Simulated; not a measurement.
System: wurtzite InN. Method: RPBE (PAW).

Numerical settings: plane-wave cutoff 520 eV, 24×24×12 k mesh (along the axes of the cell as run), Fermi–Dirac smearing 0.05 eV, scalar-relativistic PAW data made under PBE.

Computed at the level's own relaxed cell.

```
InN
1.0
    3.61074     0.00000     0.00000
   -1.80537     3.12700     0.00000
    0.00000     0.00000     5.83636
In N
2 2
Cartesian
  0.00000   2.08466   0.00054
  1.80537   1.04233   2.91873
  0.00000   2.08466   2.21144
  1.80537   1.04233   5.12962
```

**Question.** Give the elastic tensor (Voigt notation, GPa, ions relaxed, in the Cartesian axes of the cell as printed).

**Answer.** 
```
  189.4    83.5    67.2     0.0     0.0     0.0
   83.5   189.4    67.2     0.0     0.0     0.0
   67.2    67.2   195.4     0.0     0.0     0.0
    0.0     0.0     0.0    46.7     0.0     0.0
    0.0     0.0     0.0     0.0    46.7     0.0
    0.0     0.0     0.0     0.0     0.0    53.0
```

Note: the solid has no gap at this level, which affects its response.

Computed values are for the static lattice.
